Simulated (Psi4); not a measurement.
Two rigid molecules brought together: HF ··· HF (SMILES F and F). Monomers: optimised at B3LYP-D3(BJ) (def2-TZVP), held rigid. Orientation: a higher rigid-body minimum at GFN2-xTB. Only R, the distance of the centres of mass, is varied, so the lowest point isn't the relaxed dimer.

Geometry at R = 2.71 Å (first 2 atoms: monomer A):
```
4

F      0.4622     0.0000     0.0000
H     -0.4622     0.0000     0.0000
F      1.8259    -0.3161    -2.3390
H      1.6520    -0.1918    -1.4396
```

CCSD/aug-cc-pVDZ = DF-CCSD/aug-cc-pVDZ, frozen core, counterpoise-corrected (Psi4); MP2/aug-cc-pVTZ = Psi4 with DF-MP2/aug-cc-pVTZ, frozen core, counterpoise-corrected; wB97X-D/def2-TZVP, counterpoise-corrected (Psi4); SAPT0/jun-cc-pVDZ, frozen core (Psi4); revPBE/def2-TZVP, counterpoise-corrected (Psi4).

Interaction energies in kJ/mol (negative: bound); R is the distance of the centres of mass, d the F1···H4 distance.

| R / Å | d / Å | CCSD/aug-cc-pVDZ | MP2/aug-cc-pVTZ | wB97X-D/def2-TZVP | SAPT0/jun-cc-pVDZ | revPBE/def2-TZVP |
|---|---|---|---|---|---|---|
| 2.11 | 1.29 | 64.30 | 54.49 | 51.36 | 47.02 | 63.92 |
| 2.31 | 1.48 | 12.09 | 7.02 | 4.51 | 2.60 | 14.22 |
| 2.54 | 1.71 | -9.27 | -11.52 | -13.34 | -14.73 | -6.81 |
| 2.71 | 1.88 | -13.90 | -15.12 | -16.49 | -17.99 | -11.99 |
| 2.93 | 2.10 | -14.44 | -15.00 | -16.04 | -17.49 | -13.40 |
| 3.14 | 2.30 | -12.86 | -13.16 | -14.17 | -15.26 | -12.50 |
| 3.44 | 2.60 | -10.01 | -10.19 | -11.34 | -11.82 | -10.22 |
| 3.68 | 2.84 | -8.06 | -8.20 | -9.34 | -9.57 | -8.43 |
| 4.22 | 3.38 | -5.05 | -5.12 | -5.93 | -6.11 | -5.37 |
| 4.91 | 4.07 | -3.01 | -3.03 | -3.47 | -3.71 | -3.14 |
| 5.94 | 5.10 | -1.60 | -1.61 | -1.82 | -1.99 | -1.65 |
| 7.20 | 6.35 | -0.86 | -0.86 | -0.97 | -1.07 | -0.89 |

Lowest grid point: CCSD/aug-cc-pVDZ -14.44 kJ/mol at R = 2.93 Å; MP2/aug-cc-pVTZ -15.12 kJ/mol at R = 2.71 Å; wB97X-D/def2-TZVP -16.49 kJ/mol at R = 2.71 Å; SAPT0/jun-cc-pVDZ -17.99 kJ/mol at R = 2.71 Å; revPBE/def2-TZVP -13.40 kJ/mol at R = 2.93 Å.
